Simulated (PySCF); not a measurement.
Simulated absorption spectrum

C5H9P.
Numbering: `[CH3:1][CH:2]([CH3:3])[CH2:4][C:5]#[P:6]` (hydrogens: H7, H8, H9 on C1; H10 on C2; H11, H12, H13 on C3; H14, H15 on C4)

The calculation used TDDFT B3LYP/def2-SVPD, vertical, gas phase, core orbitals frozen in the response (PySCF 2.14.0, density-fitted response routines). Isolated species at its GFN2-xTB geometry (one conformer only). Torsions of this conformer, `[CH3:1][CH:2]([CH3:3])[CH2:4][C:5]#[P:6]`: C1–C2–C4–C5 65°.

Computed states:

| state | E (eV) | f |
| --- | --- | --- |
| S1 | 4.39 | 0.0000 |
| S2 | 4.66 | 0.0011 |
| S3 | 4.66 | 0.0005 |
| S4 | 6.69 | 0.019 |
| S5 | 6.70 | 0.053 |
| S6 | 7.07 | 0.412 |
| S7 | 7.11 | 0.108 |
| S8 | 7.16 | 0.171 |

Each state is given a Gaussian of 0.5 eV full width at half maximum, with ε(max) = 2.175×10⁸ f / Δν̃ (Δν̃ the width in cm⁻¹). The width is an assumption, not a result. The curve ends short of the highest state used, and states not computed would add to its high-energy end.

Problem. Give the broadened spectrum and its maxima.

Solution. 
(E (eV), ε (L mol⁻¹ cm⁻¹)): (3.64, 0), (3.71, 0), (3.78, 0), (3.84, 0), (3.91, 0), (3.98, 1), (4.05, 2), (4.12, 4), (4.18, 7), (4.25, 14), (4.32, 25), (4.39, 39), (4.46, 56), (4.52, 71), (4.59, 83), (4.66, 88), (4.73, 83), (4.80, 70), (4.86, 56), (4.93, 39), (5.00, 24), (5.07, 14), (5.14, 7), (5.20, 3), (5.27, 1), (5.34, 1), (5.41, 0), (5.48, 0), (5.54, 0), (5.61, 0), (5.68, 0), (5.75, 0), (5.82, 1), (5.88, 2), (5.95, 7), (6.02, 23), (6.09, 62), (6.16, 153), (6.22, 305), (6.29, 623), (6.36, 1161), (6.43, 1995), (6.50, 3210), (6.56, 4654)

Maxima: 266 nm (4.66 eV), ε about 88, made up of S2 (70%) and S3 (30%) (ε in L mol⁻¹ cm⁻¹; maxima over ε = 5, shares over 10%). At its high-energy end, 6.56 eV, the curve is still rising (ε about 4700, from S4, S5 and S6).

Problem. Coming from long wavelengths, where does ε first pass 100 L mol⁻¹ cm⁻¹?

Solution. At about 202 nm (6.13 eV), 1.74 eV above S1.

Problem. On this curve, what absorbance would a 10⁻⁵ mol/L sample give at 193 nm over a 1 cm path?

Solution. 193 nm is 6.424 eV, where ε is about 1900 L mol⁻¹ cm⁻¹, so A = ε c l ≈ 0.019 (Beer–Lambert, with the gas-phase spectrum and the assumed width).

Problem. Does any computed singlet lie in the visible range?

Solution. No computed singlet lies in the visible range (380 to 750 nm); the lowest, at 282 nm, stands 1.13 eV above its violet end (3.26 eV).

The TDDFT B3LYP/def2-SVPD run behind this (15 atoms in its input) took 69 s of wall time on one thread (processor not recorded).
